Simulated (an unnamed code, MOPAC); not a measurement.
System: acetone, C₃H₆O, net charge 0, singlet state. SMILES: CC(C)=O
Geometry: optimised at B3LYP-D3(BJ)/def2-TZVP (unnamed code).

Quantity: vertical ionisation energy to the doublet, in eV. Set-up: no dispersion term unless named; open shells spin-unrestricted; non-relativistic; valence correlation only; each state is the SCF solution reached for its charge and spin; six Cartesian d functions in 6-31G* and its kin unless marked 5d; PM7 with its own dispersion and hydrogen-bond terms; spin-orbit terms left out; 6-311+G** with 5d. Ab initio and DFT rows: single points at B3LYP-D3(BJ) geometries (unnamed code). Semi-empirical rows: differences of heats of formation at the shared geometry for vertical values.

| level | program | vertical ionisation energy to the doublet (eV) |
|---|---|---|
| AM1 | MOPAC | 9.95 |
| PM3 | MOPAC | 10.10 |
| PM7 | MOPAC | 9.73 |
| MNDO | MOPAC | 10.01 |
| HF/6-31G* | unnamed code | 8.33 |
| HF/6-311+G** | unnamed code | 8.39 |
| PBE/6-31G* | unnamed code | 9.25 |
| PBE/6-311+G** | unnamed code | 9.50 |
| B3LYP/3-21G | unnamed code | 9.35 |
| B3LYP/6-31G* | unnamed code | 9.44 |
| B3LYP/6-311+G** | unnamed code | 9.68 |
| MP2/6-31G* | unnamed code | 9.76 |
| MP2/6-311+G** | unnamed code | 10.02 |
| PBE/def2-TZVPD | unnamed code | 9.46 |
| PBE0/def2-TZVPD | unnamed code | 9.56 |
| wB97X-V/def2-TZVPD | unnamed code | 9.67 |

No value to compare with is used here. The 13 habitual levels span 8.33 (HF/6-31G*) to 10.10 eV (PM3); wB97X-V/def2-TZVPD gives 9.67.

The levels are drawn from those run, B3LYP/6-31G* more often than the rest, none by its result; runs whose electronic state is in doubt are left out.
